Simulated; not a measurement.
The input (input.yaml):

```yaml
crystal:
  periodic: [false, false, false]
  atoms:
    - { symbol: Si, position_ang: [0.252163, 0.000697, 0.015588] }
    - { symbol: Si, position_ang: [0.959754, -0.023843, 2.144941] }
    - { symbol: H, position_ang: [-0.029042, -0.283544, 3.236301] }
    - { symbol: H, position_ang: [2.025785, -1.069184, 2.232515] }
    - { symbol: H, position_ang: [1.596684, 1.304931, 2.396808] }
    - { symbol: H, position_ang: [1.63429, 0.17053, -0.444016] }
    - { symbol: H, position_ang: [-0.582456, 1.16808, -0.384914] }
    - { symbol: H, position_ang: [-0.334979, -1.267667, -0.503324] }
basis:
  gaussian: { orbitals: def2-SVP }
hamiltonian:
  xc: pbe0
relax:
  f_tol: 0.03
  max_steps: 50
```

Command:

```bash
$ dft run input.yaml --threads 1 --pin off --max-ram 2048MiB --backend cpu --events-out ev --progress --plain --runs-dir out
```

Hardware: 1 thread of Intel(R) Xeon(R) Platinum 8259CL CPU @ 2.50GHz (Skylake/Cascade Lake), with other jobs on the host.

Task: Roughly how long does this run take, and how much memory?

Result: 12 s, with a peak of 0.13 GiB, for 4 ionic steps.
